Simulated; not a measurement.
Geometry (Å), basis def2-TZVPD:
```xyz
5

C      0.37929     0.55476     0.30227
C      0.02535    -0.76307    -0.03003
O      0.69996     1.63441    -0.15189
O     -1.12130    -1.30302    -0.06769
H      0.94283    -1.40118     0.12320
```

Output of a run of the program:

```
Functional definition: B97M-V
integrals: 0.06 GiB planned
767 factors; their error is unknown
mean field: 0.63 GiB planned
mean field evaluation 1: about -6182.6180 eV, gradient 2.8e1 eV
mean field evaluation 2: about -6158.9386 eV, gradient 1.0e2 eV
mean field evaluation 4: about -6184.3822 eV, gradient 7.6e0 eV
mean field evaluation 8: about -6184.4900 eV, gradient 2.2e-1 eV
mean field evaluation 16: about -6184.4793 eV, gradient 2.8e-4 eV
mean field -6184.47933738 eV, -227.2754236582 hartree, gradient 7.2e-5 eV, S^2 0.000000; 0 other end points of the search recorded, 0 dependent functions left out
the calculation of the forces begins
reference -6184.47940337 eV, -227.2754260831 hartree; 15, 15 occupied and 148, 148 virtual orbitals, 767 factors
Total energy: -6184.47940337 eV, -227.2754260831 hartree
Atom 0 at     0.379295     0.554760     0.302273 Å, force     0.045472     0.235155    -0.045564 eV/Å
Atom 1 at     0.025347    -0.763073    -0.030032 Å, force    -0.111099     0.013139    -0.084158 eV/Å
Atom 2 at     0.699961     1.634407    -0.151890 Å, force    -0.139470    -0.436481     0.088359 eV/Å
Atom 3 at    -1.121297    -1.303024    -0.067691 Å, force     0.240172     0.166260     0.030882 eV/Å
Atom 4 at     0.942833    -1.401185     0.123200 Å, force    -0.035076     0.021927     0.010480 eV/Å
Dipole moment:     0.275098     0.089594    -0.124955 e Å
```

Problem. Write an input that produces this run.

Solution. This is not unique; one that fits is 
Input:
```yaml
crystal:
  periodic: [false, false, false]
  atoms:
    - {symbol: C, position_ang: [0.37929460, 0.55476049, 0.30227314]}
    - {symbol: C, position_ang: [0.02534738, -0.76307343, -0.03003155]}
    - {symbol: O, position_ang: [0.69996098, 1.63440694, -0.15189047]}
    - {symbol: O, position_ang: [-1.12129664, -1.30302412, -0.06769073]}
    - {symbol: H, position_ang: [0.94283335, -1.40118499, 0.12320002]}
basis:
  gaussian:
    orbitals: def2-TZVPD
hamiltonian:
  xc: {name: B97M-V}
total_charge: -1
output: {forces: true}
```
